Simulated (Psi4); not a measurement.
**BPH6 (SMILES [BH3-][PH3+]): M06-2X/def2-SVPD**

Aim: the energy change on altering one bond length of BPH6 at M06-2X/def2-SVPD, from 2 runs. 

The calculation is run with Psi4 1.11.

1 further run of the same task is left out (it didn't finish).

### 1 The system as given

BPH6: 8 atoms, total charge 0, spin state singlet. As SMILES, `[BH3-][PH3+]`. The shape is that of a PBE0-D4/def2-TZVP optimisation.

Bond lengths: B1–P2 1.910 Å, B1–H3 1.209 Å, B1–H4 1.209 Å, B1–H5 1.209 Å, P2–H6 1.408 Å, P2–H7 1.409 Å, P2–H8 1.408 Å. Some angles: B1–P2–H6 118.0°, B1–P2–H7 118.1°, B1–P2–H8 118.0°, P2–B1–H3 103.8°, P2–B1–H4 103.8°, P2–B1–H5 103.8°, H6–P2–H7 99.7°, H6–P2–H8 99.7°, H7–P2–H8 99.7°, H3–B1–H4 114.5°.

### 2 Energy and gradient at M06-2X/def2-SVPD

bh6p.json reads:

```json
{
  "schema_name": "qcschema_input",
  "schema_version": 1,
  "molecule": {
    "schema_name": "qcschema_molecule",
    "schema_version": 2,
    "symbols": ["B", "P", "H", "H", "H", "H", "H", "H"],
    "geometry": [-1.0508767, 0.42934578, -1.72720968, 0.81995217, -0.34317426, 1.26177013, -3.20006222, 0.64836503, -0.98284656, -0.69504127, -1.37987802, -3.07647413, -0.1048798, 2.37009451, -2.47535225, 0.7914173, 1.42806603, 3.24806126, 3.4451597, -0.71866285, 1.03386916, 0.16856357, -2.54205958, 2.61273534],
    "molecular_charge": 0,
    "molecular_multiplicity": 1,
    "fix_symmetry": "c1"
  },
  "driver": "gradient",
  "model": {
    "method": "m06-2x",
    "basis": "def2-SVPD"
  },
  "keywords": {
    "puream": true,
    "e_convergence": 1e-09,
    "d_convergence": 1e-08,
    "scf_type": "pk",
    "dft_radial_points": 99,
    "dft_spherical_points": 590,
    "scf_properties": ["MAYER_INDICES", "MULLIKEN_CHARGES", "DIPOLE"]
  }
}
```

The run is started by

```bash
psi4 --qcschema bh6p.json -n 1 --memory 1600MB
```

stdout:

```text
[...]
  Running in c1 symmetry.
[...]
  Nuclear repulsion =   59.544517167020494
[...]
  Multiplicity = 1
[...]
  Nalpha       = 13
  Nbeta        = 13
[...]
    Number of basis functions: 92
[...]
   @RKS iter   1:  -369.47325099089807   -2.04436e-01   4.61700e-03 ADIIS/DIIS
[...]
   @RKS iter   9:  -369.61114424806931   -4.55884e-11   5.66358e-09 DIIS
[...]
    Orbital Energies [Eh]
    ---------------------
    Doubly Occupied:
       1A    -78.098438     2A     -6.991610     3A     -6.912641
       4A     -5.031188     5A     -5.031188     6A     -5.028793
       7A     -0.785890     8A     -0.575263     9A     -0.500283
      10A     -0.500259    11A     -0.372598    12A     -0.361577
      13A     -0.361567
[...]
  @RKS Final Energy:  -369.61114424806931
   => Energetics <=
    Nuclear Repulsion Energy =             59.5445171670204942
    One-Electron Energy =                -625.8655278880880815
    Two-Electron Energy =                 210.7290359317410093
    DFT Exchange-Correlation Energy =     -14.0191694587426987
    Empirical Dispersion Energy =           0.0000000000000000
    VV10 Nonlocal Energy =                  0.0000000000000000
    Total Energy =                       -369.6111442480693086
[...]
 Multipole Moments:
 ------------------------------------------------------------------------------------
     Multipole            Electronic (a.u.)      Nuclear  (a.u.)        Total (a.u.)
 ------------------------------------------------------------------------------------
 L = 1.  Multiply by 2.5417464519 to convert [e a0] to [Debye]
 Dipole X            :          1.0902496           -0.2562415            0.8340080
 Dipole Y            :         -0.4505371            0.1061634           -0.3443738
 Dipole Z            :          1.7409287           -0.4084037            1.3325250
 Magnitude           :                                                    1.6092811
[...]
  Mulliken Charges: (a.u.)
   Center  Symbol    Alpha    Beta     Spin     Total
       1     B     3.10538  3.10538  0.00000 -1.21077
       2     P     7.77434  7.77434  0.00000 -0.54869
       3     H     0.35279  0.35279  0.00000  0.29442
       4     H     0.35276  0.35276  0.00000  0.29449
       5     H     0.35280  0.35280  0.00000  0.29441
       6     H     0.35401  0.35401  0.00000  0.29197
       7     H     0.35395  0.35395  0.00000  0.29211
       8     H     0.35397  0.35397  0.00000  0.29206
   Total alpha = 13.00000, Total beta = 13.00000, Total charge =  0.00000
[...]
  -Total Gradient:
     Atom            X                  Y                   Z
    ------   -----------------  -----------------  -----------------
       1        0.003215220090    -0.001360479603     0.005138875702
       2       -0.003507135197     0.001487470174    -0.005570848497
       3        0.001814216030    -0.000164712527    -0.000736393878
       4       -0.000371495043     0.001612808886     0.001090707103
       5       -0.000870329115    -0.001660591735     0.000560563003
       6        0.000211780256    -0.000948568564    -0.000621045530
       7       -0.001031644161     0.000101701950     0.000474874378
       8        0.000554567044     0.000949872650    -0.000295990784
[...]
```

The result, in JSON:

```text
{
 "driver": "gradient",
 "model": {
  "method": "m06-2x",
  "basis": "def2-SVPD"
 },
 "success": true,
 "return_result": [0.0032152200901782654, -0.0013604796029701802, 0.005138875701799373, -0.0035071351974229267, 0.001487470174461221, -0.005570848497252992, 0.001814216030190774, -0.00016471252718173492, -0.0007363938781020964, -0.000371495043335052, 0.0016128088863660989, 0.0010907071030923157, -0.0008703291148658976, -0.0016605917345635796, 0.0005605630029718242, 0.00021178025573098625, -0.0009485685642864339, -0.0006210455302267937, -0.0010316441607772786, 0.00010170194983077224, 0.0004748743779969932, 0.0005545670444313706, 0.0009498726496341148, -0.00029599078445811944],
 "properties": {
  "calcinfo_nbasis": 92,
  "calcinfo_nmo": 92,
  "calcinfo_nalpha": 13,
  "calcinfo_nbeta": 13,
  "calcinfo_natom": 8,
  "nuclear_repulsion_energy": 59.544517167020494,
  "return_energy": -369.6111442480693,
  "return_gradient": [0.0032152200901782654, -0.0013604796029701802, 0.005138875701799373, -0.0035071351974229267, 0.001487470174461221, -0.005570848497252992, 0.001814216030190774, -0.00016471252718173492, -0.0007363938781020964, -0.000371495043335052, 0.0016128088863660989, 0.0010907071030923157, -0.0008703291148658976, -0.0016605917345635796, 0.0005605630029718242, 0.00021178025573098625, -0.0009485685642864339, -0.0006210455302267937, -0.0010316441607772786, 0.00010170194983077224, 0.0004748743779969932, 0.0005545670444313706, 0.0009498726496341148, -0.00029599078445811944],
  "scf_one_electron_energy": -625.8655278880881,
  "scf_two_electron_energy": 210.729035931741,
  "scf_xc_energy": -14.019169458742699,
  "scf_dipole_moment": [0.8340080230042344, -0.3443737855197728, 1.3325250136788456],
  "scf_total_energy": -369.6111442480693,
  "scf_total_gradient": [0.0032152200901782654, -0.0013604796029701802, 0.005138875701799373, -0.0035071351974229267, 0.001487470174461221, -0.005570848497252992, 0.001814216030190774, -0.00016471252718173492, -0.0007363938781020964, -0.000371495043335052, 0.0016128088863660989, 0.0010907071030923157, -0.0008703291148658976, -0.0016605917345635796, 0.0005605630029718242, 0.00021178025573098625, -0.0009485685642864339, -0.0006210455302267937, -0.0010316441607772786, 0.00010170194983077224, 0.0004748743779969932, 0.0005545670444313706, 0.0009498726496341148, -0.00029599078445811944],
  "scf_iterations": 9
 }
}
```

Wall time 58 s (1 thread of Intel Xeon Platinum 8259CL at 2.50GHz (Skylake/Cascade Lake), shared host); peak memory 0.94 GiB.

### 3 The distorted shape at the same level

run.py reads:

```python
import psi4

psi4.set_memory(1600000000)
psi4.set_num_threads(1)
psi4.core.set_output_file('run.log', False)

m = psi4.geometry("""
0 1
B     -0.706277    -0.080894    -0.795232
P      0.283723    -0.489694     0.786468
H     -1.843577     0.035006    -0.401332
H     -0.517977    -1.038294    -1.509232
H     -0.055500     1.254200    -1.309900
H      0.268623     0.447606     1.837568
H      1.672923    -0.688394     0.665868
H     -0.060977    -1.653294     1.501368
symmetry c1
no_reorient
no_com
""")

options = {'basis': 'def2-SVPD', 'puream': True, 'e_convergence': 1e-09, 'd_convergence': 1e-08, 'scf_type': 'pk', 'dft_radial_points': 99, 'dft_spherical_points': 590}
psi4.set_options(options)

e_tot, wfn = psi4.gradient("m06-2x", return_wfn=True)
psi4.oeprop(wfn, "MAYER_INDICES", "MULLIKEN_CHARGES", "QUADRUPOLE", title="M06-2X")
print('gradient / Eh bohr^-1')
print(e_tot.np.round(6))
print(f'energy = {wfn.energy():.10f} Eh')
for k, v in sorted(psi4.core.scalar_variables().items()):
    print(f'{k:45s} {v:18.10f}')
```

The run is started by

```bash
python run.py
```

run.log (excerpt; [...] marks lines left out):

```text
[...]
  Running in c1 symmetry.
[...]
  Nuclear repulsion =   58.646858938689455
[...]
  Multiplicity = 1
[...]
  Nalpha       = 13
  Nbeta        = 13
[...]
    Number of basis functions: 92
[...]
   @RKS iter   1:  -369.45970310372184   -2.75898e-01   4.26944e-03 ADIIS/DIIS
[...]
   @RKS iter  10:  -369.58071612927773   -4.71800e-12   4.78044e-09 DIIS
[...]
  @RKS Final Energy:  -369.58071612927773
   => Energetics <=
    Nuclear Repulsion Energy =             58.6468589386894550
    One-Electron Energy =                -623.9599132881523929
    Two-Electron Energy =                 209.7144284510293062
    DFT Exchange-Correlation Energy =     -13.9820902308441148
    Empirical Dispersion Energy =           0.0000000000000000
    VV10 Nonlocal Energy =                  0.0000000000000000
    Total Energy =                       -369.5807161292777323
[...]
  -Total Gradient:
     Atom            X                  Y                   Z
    ------   -----------------  -----------------  -----------------
       1       -0.020111378520    -0.049854364311     0.024200706288
       2       -0.007091727147    -0.003518785477    -0.005013391718
       3        0.000413658593    -0.003426036771     0.001270416851
       4       -0.001402323532    -0.001943039025     0.002784927546
       5        0.026693366062     0.057643942525    -0.023906346667
       6        0.000700054702    -0.000806346909    -0.000254782441
       7       -0.000582898269     0.000261334354     0.000859896027
       8        0.001416548989     0.001677291698     0.000067374866
[...]
 Multipole Moments:
 ------------------------------------------------------------------------------------
     Multipole            Electronic (a.u.)      Nuclear  (a.u.)        Total (a.u.)
[...]
  Mulliken Charges: (a.u.)
   Center  Symbol    Alpha    Beta     Spin     Total
       1     B     3.02413  3.02413  0.00000 -1.04827
       2     P     7.77112  7.77112  0.00000 -0.54224
       3     H     0.35886  0.35886  0.00000  0.28228
       4     H     0.35881  0.35881  0.00000  0.28237
       5     H     0.42130  0.42130  0.00000  0.15740
       6     H     0.35516  0.35516  0.00000  0.28967
       7     H     0.35512  0.35512  0.00000  0.28975
       8     H     0.35549  0.35549  0.00000  0.28901
   Total alpha = 13.00000, Total beta = 13.00000, Total charge =  0.00000
[...]
```

The script printed:

```text
gradient / Eh bohr^-1
[[-2.0111e-02 -4.9854e-02  2.4201e-02]
 [-7.0920e-03 -3.5190e-03 -5.0130e-03]
 [ 4.1400e-04 -3.4260e-03  1.2700e-03]
 [-1.4020e-03 -1.9430e-03  2.7850e-03]
 [ 2.6693e-02  5.7644e-02 -2.3906e-02]
 [ 7.0000e-04 -8.0600e-04 -2.5500e-04]
 [-5.8300e-04  2.6100e-04  8.6000e-04]
 [ 1.4170e-03  1.6770e-03  6.7000e-05]]
energy = -369.5807161293 Eh
CURRENT ENERGY                                   -369.5807161293
CURRENT REFERENCE ENERGY                         -369.5807161293
DD SOLVATION ENERGY                                 0.0000000000
DFT FUNCTIONAL TOTAL ENERGY                      -369.5807161293
DFT TOTAL ENERGY                                 -369.5807161293
DFT VV10 ENERGY                                     0.0000000000
DFT XC ENERGY                                     -13.9820902308
GRID ELECTRONS ALPHA                               13.0000001845
GRID ELECTRONS BETA                                13.0000001845
GRID ELECTRONS TOTAL                               26.0000003689
NUCLEAR REPULSION ENERGY                           58.6468589387
ONE-ELECTRON ENERGY                              -623.9599132882
PCM POLARIZATION ENERGY                             0.0000000000
PE ENERGY                                           0.0000000000
SCF ITERATION ENERGY                             -369.5807161293
SCF ITERATIONS                                     10.0000000000
SCF TOTAL ENERGY                                 -369.5807161293
TWO-ELECTRON ENERGY                               209.7144284510
XC GRID RADIAL POINTS                              99.0000000000
XC GRID SPHERICAL POINTS                          590.0000000000
XC GRID TOTAL POINTS                           447682.0000000000
```

Run time: 66 s. Hardware: 1 thread of Intel Xeon Platinum 8259CL at 2.50GHz (Skylake/Cascade Lake), shared host; peak memory 0.92 GiB.

### 4 Results

At M06-2X/def2-SVPD:

```
                                                         quantity          value
                                        first shape: total energy  -369.61114 Eh
                                       first shape: dipole moment         4.09 D
                                         first shape: HOMO energy       -9.84 eV
                                         first shape: LUMO energy        0.58 eV
                                       first shape: HOMO–LUMO gap       10.41 eV
                            first shape: largest force on an atom     0.347 eV/Å
                                    distorted shape: total energy  -369.58072 Eh
                                   distorted shape: dipole moment         4.37 D
                                     distorted shape: HOMO energy       -8.83 eV
                                     distorted shape: LUMO energy        0.56 eV
                                   distorted shape: HOMO–LUMO gap        9.39 eV
                        distorted shape: largest force on an atom     3.490 eV/Å
energy change with the B1–H5 bond stretched from 1.209 to 1.572 Å       0.828 eV
```

In words: With the B1–H5 bond stretched from 1.209 to 1.572 Å the energy rises by 0.83 eV (79.9 kJ/mol). The first shape isn't relaxed at this level, so the change isn't measured from a minimum. The largest force (first shape) is 0.35 eV/Å: the shape isn't a stationary point for this species at this level. Mulliken charges (first shape) run from -1.21 on B1 to +0.29 on H4; in a basis this large or diffuse they mean little. Mulliken charges (distorted shape) run from -1.05 on B1 to +0.29 on H7; in a basis this large or diffuse they mean little.
